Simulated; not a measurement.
PBE against FCI for BH3. Each level is taken at its own relaxed geometries (where no basis is named, cc-pVDZ; correlated levels with the program's default frozen cores; DFT functionals carry a dispersion term only where D3 is named).

The structure compared is the lowest at FCI among those that both levels reach and that pass the checks made (modes over 15 cm⁻¹, clear bonding, no singlet with degenerate open orbitals and, where defined, T1 under 0.022 for singlets or 0.03 for open shells and <S²> within 0.1 of the pure value). Its geometry at PBE:

```xyz
4

B      0.0000     0.0000     0.0000
H     -1.1799    -0.1004    -0.2665
H      0.4536    -0.5705     0.9705
H      0.7262     0.6709    -0.7040
```
Charge 0, spin multiplicity 1.

```tsv
quantity	HF	PBE	r2SCAN	MP2	CCSD(T)	FCI
mean B–H bond of the singlet (Å)	1.199	1.214	1.205	1.204	1.208	___
highest mode of the singlet (cm⁻¹)	2777	2639	2699	2748	2701	___
harmonic zero-point energy of the singlet (kcal/mol)	17.11	15.93	16.33	16.77	16.52	___
```

**Question.** Estimate the withheld FCI values from the levels shown.

**Answer.** 
- mean B–H bond of the singlet (Å), FCI: 1.209
- highest mode of the singlet (cm⁻¹), FCI: 2699
- harmonic zero-point energy of the singlet (kcal/mol), FCI: 16.50

PBE − FCI: mean B–H bond of the singlet (Å) +0.005; highest mode of the singlet (cm⁻¹) -60; harmonic zero-point energy of the singlet (kcal/mol) -0.57.

Singlets are restricted at MP2, CCSD(T), FCI. Singlets are unrestricted at HF, PBE, r2SCAN. FCI started from a stationary point reached with frozen-core CCSD(T)/cc-pVDZ. Only some starts were tried; other isomers or loose complexes may lie lower. Multiplicity 3 is left out (borderline bonding at FCI). Multiplicity 5 is left out (unconverged or unlike at the two levels, or too high above the lowest end found). Modes are matched by rank, not by symmetry. 

Full CI is exact within this basis and frozen core, and small bases are far from the limit. Differences are taken before rounding.
FCI: Full CI is exact only within this basis and frozen core, and gives the lowest state of the symmetry of its starting determinant.
Bonds are judged by distance (1.2 times the sum of covalent radii, 1.32 for bridging hydrogen, 1.5 where pieces are held stiffly; atoms across a flat four-ring of two O, N, S or halogen bridges, and doubly bridged s-block atoms, are not joined).
